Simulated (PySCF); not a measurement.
**One shape, several levels: doublet [SO2F2]−**

Wanted: a comparison of 6 runs (U-r2SCAN/6-311+G**, U-wB97M-V/6-311+G**, UB3LYP/6-311+G**, UBHLYP/6-311+G**, UM06-2X/6-311+G**, UM06-L/6-311+G**) of doublet [SO2F2]−. The job is set up through a Python script.

Program for the calculation: PySCF 2.14.0.

**1. The structure to begin with**

[SO2F2]−: 5 atoms, total charge -1, spin state doublet. SMILES of the parent species: `O=S(=O)(F)F`. The coordinates come from a PBE0-D4/def2-TZVP relaxation. That shape belongs to the parent species and isn't relaxed for this state.

Bond lengths: O1–S2 1.404 Å, S2–O3 1.404 Å, S2–F4 1.539 Å, S2–F5 1.539 Å. Angles: O1–S2–O3 124.9°, O1–S2–F4 108.1°, O1–S2–F5 108.1°, O3–S2–F4 108.1°, O3–S2–F5 108.1°, F4–S2–F5 95.6°.

**2. A single-point energy at U-r2SCAN/6-311+G(d,p) (run 1)**

File calc.py:

```python
from pyscf import gto, dft

mol = gto.M(
    atom='''
O   -0.388200  -0.151100   1.421700
S    0.070900  -0.096900   0.095900
O    1.129600  -0.862200  -0.418700
F   -1.140900  -0.267600  -0.837400
F    0.328600   1.377800  -0.261400
''',
    charge=-1,
    basis='6-311+g**',
    verbose=3,
    max_memory=1860,
    spin=1,
)

mf = dft.UKS(mol)
mf.xc = 'r2scan'
mf.conv_tol = 1e-10
mf.grids.level = 5
mf.kernel()
if not mf.converged:
    mf = mf.newton().run(mf.mo_coeff, mf.mo_occ)

e_tot = mf.e_tot
print('E = %.10f Eh' % e_tot)
```

Launch:

```bash
$ OMP_NUM_THREADS=1 python calc.py
```

The program printed:

```text
WARN: HOMO -0.0472500504978264 >= LUMO -0.0472500504978336

converged SCF energy = -748.163350411253  <S^2> = 0.7507254  2S+1 = 2.0007253
E = -748.1633504113 Eh
```

It took 2 min on 1 thread of Arm Neoverse V1, shared host; peak memory 0.7 GiB.

**3. A single-point energy at U-wB97M-V/6-311+G(d,p) (run 2)**

File geometry.xyz:

```xyz
5

O     -0.388200    -0.151100     1.421700
S      0.070900    -0.096900     0.095900
O      1.129600    -0.862200    -0.418700
F     -1.140900    -0.267600    -0.837400
F      0.328600     1.377800    -0.261400
```

File run.py:

```python
from pyscf import gto, dft

system = gto.M(
    atom='geometry.xyz',
    spin=1,
    verbose=3,
    charge=-1,
    max_memory=1860,
    basis='6-311+g**',
)

mf = dft.UKS(system, xc='wb97m-v')
mf.nlcgrids.level = 1
mf.conv_tol = 1e-10
mf.grids.level = 5
mf.kernel()
if not mf.converged:
    mf = mf.newton().run(mf.mo_coeff, mf.mo_occ)

etot = mf.e_tot
print('Final energy', etot)
```

Launch:

```bash
$ OMP_NUM_THREADS=1 python run.py
```

The program printed:

```text
WARN: HOMO -0.00168646109832317 >= LUMO -0.00168646109832372

converged SCF energy = -748.224865866228  <S^2> = 0.75070837  2S+1 = 2.0007082
Final energy -748.2248658662281
```

It took 3.5 min on 1 thread of Arm Neoverse V1, shared host; peak memory 0.74 GiB.

Runs 3 to 5 aren't shown in full; the table further down has their settings and results.

**4. The energy at UM06-L/6-311+G(d,p) (run 6)**

File input.py:

```python
from pyscf import gto, dft

mol = gto.Mole()
mol.atom = '''
O       -0.388200      -0.151100       1.421700
S        0.070900      -0.096900       0.095900
O        1.129600      -0.862200      -0.418700
F       -1.140900      -0.267600      -0.837400
F        0.328600       1.377800      -0.261400
'''
mol.verbose = 3
mol.max_memory = 1860
mol.charge = -1
mol.spin = 1
mol.basis = '6-311+g**'
mol.build()

mf = dft.UKS(mol)
mf.xc = 'm06-l'
mf.grids.level = 5
mf.conv_tol = 1e-10
mf.kernel()
if not mf.converged:
    mf = mf.newton().run(mf.mo_coeff, mf.mo_occ)

e_final = mf.e_tot
print('E(%s) = %.9f' % ('M06-L', e_final))
```

Launch:

```bash
$ OMP_NUM_THREADS=1 python input.py
```

The program printed:

```text
WARN: HOMO -0.0436144870100722 >= LUMO -0.0436144870100674

converged SCF energy = -748.255829272466  <S^2> = 0.75138573  2S+1 = 2.0013853
E(M06-L) = -748.255829272
```

It took 5.4 min on 1 thread of Arm Neoverse V1, shared host; peak memory 0.7 GiB.

**5. The series**

```csv
run,level,nlc grid,energy (Eh),HOMO energy (eV),LUMO energy (eV),⟨S²⟩,wall time
1,U-r2SCAN/6-311+G**,–,-748.163350,2.65,3.35,0.751,2 min
2,U-wB97M-V/6-311+G**,1,-748.224866,1.13,5.34,0.751,3.5 min
3,UB3LYP/6-311+G**,–,-748.342868,2.28,3.38,0.750,52 s
4,UBHLYP/6-311+G**,–,-748.159233,1.93,4.08,0.751,55 s
5,UM06-2X/6-311+G**,–,-748.177590,1.66,3.74,0.751,2.4 min
6,UM06-L/6-311+G**,–,-748.255829,3.26,4.10,0.751,5.4 min
```

**6. Outcome**

| quantity | value |
| --- | --- |
| run 6: total energy | -748.25583 Eh |
| run 6: HOMO energy (highest over α and β) | 3.26 eV |
| run 6: LUMO energy (lowest over α and β) | 4.10 eV |
| run 6: ⟨S²⟩ | 0.751 |

**Reading.** Totals of different functionals can't be ranked against each other. In all runs the HOMO lies above zero, from self-interaction, a short basis or an electron that isn't bound. All runs together took 15 min, the longest 5.4 min.
